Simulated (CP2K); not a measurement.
# GFN2-xTB run of AlO (oxoaluminum)

What is the vertical ionisation energy of AlO (oxoaluminum) at GFN2-xTB? 

The calculation is run with CP2K 2026.2.

9 further runs of the same task are left out: 6 that didn't finish, 3 set aside as unsound or not needed.

## 1. Starting point

The species is AlO (2 atoms), meant as a doublet with charge 0. SMILES: `[O]=[Al]`. Geometry: relaxed at PBE0-D4/def2-TZVP.

Bond lengths: O1–Al2 1.620 Å.

## 2. A single-point energy at GFN2-xTB

File job.inp:

```
&GLOBAL
 PROJECT job
 RUN_TYPE ENERGY
 PRINT_LEVEL MEDIUM
&END
&FORCE_EVAL
 METHOD QUICKSTEP
 &DFT
  MULTIPLICITY 2
  UKS T
  &QS
   METHOD XTB
   EPS_DEFAULT 1.0E-10
   &XTB
    GFN_TYPE TBLITE
    &TBLITE
     METHOD GFN2
    &END
    CHECK_ATOMIC_CHARGES F
   &END
  &END
  &POISSON
   PERIODIC NONE
   POISSON_SOLVER ANALYTIC
  &END
  &SCF
   SCF_GUESS ATOMIC
   EPS_SCF 1.0E-07
   MAX_SCF 150
   ADDED_MOS 4
   &DIAGONALIZATION
    ALGORITHM STANDARD
   &END
   &MIXING
    METHOD DIRECT_P_MIXING
    ALPHA 0.4
   &END
   &SMEAR ON
    METHOD FERMI_DIRAC
    ELECTRONIC_TEMPERATURE [K] 300
    FIXED_MAGNETIC_MOMENT 1.0
   &END
  &END
  &PRINT
   &MOMENTS
    PERIODIC F
    REFERENCE COM
    MAX_MOMENT 1
   &END
   &MO ON
    ENERGIES T
    OCCUPATION_NUMBERS T
    NDIGITS 6
    &EACH
     QS_SCF 0
    &END
    ADD_LAST NUMERIC
   &END
   &HIRSHFELD OFF
   &END
  &END
 &END
 &SUBSYS
  &CELL
   ABC 16 16 17.6
   PERIODIC NONE
  &END
  &COORD
   O      8.000000     8.000000     7.990055
   Al     8.000000     8.000000     9.609945
  &END
 &END
&END
```

Launch:

```bash
$ OMP_NUM_THREADS=1 cp2k.psmp job.inp > job.out
```

Standard output, shortened:

```text
CP2K| version string:                                       CP2K version 2026.2
[...]
 GLOBAL| Method name                                                        CP2K
[...]
 GLOBAL| Run type                                                         ENERGY
[...]
                             - Atoms:                                          2
[...]
                             - Spherical basis functions:                     13
[...]
 Number of electrons:                                                          5
[...]
  *** SCF run converged in    32 steps ***
[...]
  Fermi energy:                                                -0.35124339878922
[...]
 TB_DIPOLE| Moment [Debye]          0.00000000       0.00000000       3.59345803
 TB_DIPOLE| Derivative [a.u.]       0.00000000       0.00000000       0.00000000
[...]
 ENERGY| Total FORCE_EVAL ( QS ) energy [hartree]             -5.097120227480711
[...]
```

Run time: 0.24 s. Hardware: 1 thread of Arm Neoverse V2, shared host.

## 3. The singlet cation

File run.inp:

```
&GLOBAL
  PROJECT_NAME run
  RUN_TYPE ENERGY
  PRINT_LEVEL MEDIUM
&END GLOBAL
&FORCE_EVAL
  METHOD QS
  &DFT
    CHARGE 1
    &QS
      METHOD XTB
      EPS_DEFAULT 1.0E-10
      &XTB
        GFN_TYPE TBLITE
        &TBLITE
          METHOD GFN2
        &END TBLITE
        CHECK_ATOMIC_CHARGES F
      &END XTB
    &END QS
    &POISSON
      PERIODIC NONE
      POISSON_SOLVER ANALYTIC
    &END POISSON
    &SCF
      SCF_GUESS ATOMIC
      EPS_SCF 1.0E-07
      MAX_SCF 150
      ADDED_MOS 4
      &DIAGONALIZATION
        ALGORITHM STANDARD
      &END DIAGONALIZATION
      &MIXING
        METHOD DIRECT_P_MIXING
        ALPHA 0.4
      &END MIXING
      &SMEAR ON
        METHOD FERMI_DIRAC
        ELECTRONIC_TEMPERATURE [K] 300
      &END SMEAR
    &END SCF
    &PRINT
      &MOMENTS
        PERIODIC F
        REFERENCE COM
        MAX_MOMENT 1
      &END MOMENTS
      &MO ON
        ENERGIES T
        OCCUPATION_NUMBERS T
        NDIGITS 6
        &EACH
          QS_SCF 0
        &END EACH
        ADD_LAST NUMERIC
      &END MO
      &HIRSHFELD OFF
      &END HIRSHFELD
    &END PRINT
  &END DFT
  &SUBSYS
    &CELL
      ABC 16 16 17.6
      PERIODIC NONE
    &END CELL
    &COORD
      O      8.000000     8.000000     7.990055
      Al     8.000000     8.000000     9.609945
    &END COORD
  &END SUBSYS
&END FORCE_EVAL
```

Launch:

```bash
$ OMP_NUM_THREADS=1 cp2k.psmp run.inp > run.out
```

Standard output, shortened:

```text
CP2K| version string:                                       CP2K version 2026.2
[...]
 GLOBAL| Method name                                                        CP2K
[...]
 GLOBAL| Run type                                                         ENERGY
[...]
                             - Atoms:                                          2
[...]
                             - Spherical basis functions:                     13
[...]
 Number of electrons:                                                          8
[...]
  *** SCF run converged in    36 steps ***
[...]
  Fermi energy:                                                -0.78047713536693
[...]
 TB_DIPOLE| Moment [Debye]          0.00000000       0.00000000       3.64883995
 TB_DIPOLE| Derivative [a.u.]       0.00000000       0.00000000       0.00000000
[...]
 ENERGY| Total FORCE_EVAL ( QS ) energy [hartree]             -4.512354111125767
[...]
```

Wall time 0.24 s (1 thread of Arm Neoverse V2, shared host).

## 4. What came out

At GFN2-xTB:

```
                                              quantity         value
                             doublet AlO: total energy   -5.09712 Eh
doublet AlO: dipole moment (from atomic charges alone)        3.59 D
       doublet AlO: HOMO energy (highest over α and β)     -10.95 eV
        doublet AlO: LUMO energy (lowest over α and β)     -10.43 eV
                        doublet AlO: dispersion energy  -1.42 kJ/mol
                          singlet cation: total energy   -4.51235 Eh
                           singlet cation: HOMO energy     -21.61 eV
                           singlet cation: LUMO energy     -20.88 eV
                         singlet cation: HOMO–LUMO gap       0.73 eV
                     singlet cation: dispersion energy  -1.12 kJ/mol
    vertical ionisation energy (to the singlet cation)     15.912 eV
```

The vertical ionisation energy comes to 15.91 eV (367 kcal/mol). Only the singlet of the ionised species was computed; a triplet could lie lower. xTB total energies overstate such differences by several eV unless an empirical shift is taken off; none is applied here. The dipole (doublet AlO) comes from point charges on the atoms alone, without atomic dipoles, so it is partial.
